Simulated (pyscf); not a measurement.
H₂As–AsH₂ + AsH₃ -> H₂As–AsH–AsH₂ + hydrogen (H₂) (four-centre exchange; singlet surface; As–H, As–H broken, As–As, H–H formed). PySCF, gas phase, ωB97X-D3(BJ)/def2-SVP geometries. Energies in eV from the separated reactants.

```csv
level,barrier,reaction energy
ωB97X-D3(BJ)/def2-TZVP,2.61,-0.35
r²SCAN/def2-TZVP,2.36,-0.17
B3LYP-D3(BJ)/def2-TZVP,2.38,-0.20
M06-2X/def2-TZVP,2.60,-0.24
ωB97M-D3(BJ)/def2-TZVP,2.71,-0.08
HF/def2-TZVP,3.87,+0.17
```

The functionals in the table span 0.34 eV in this barrier, from r²SCAN to ωB97M-D3(BJ)/def2-TZVP. From the product side, AsH₂• + •HAs–AsH₂ + H₂ lies, by one bond made or cut, 0.69 eV under this saddle at ωB97M-D3(BJ)/def2-TZVP. The same reactants have a lower exit, to AsH₂• + AsH₂• + AsH₃ (no saddle counted: cutting one bond costs +2.16 eV at ωB97M-D3(BJ)/def2-TZVP, against +2.71 eV here). This is the saddle that the search found; another between the same sides may lie lower. Elements up to Kr have no core potential and no relativistic terms here.
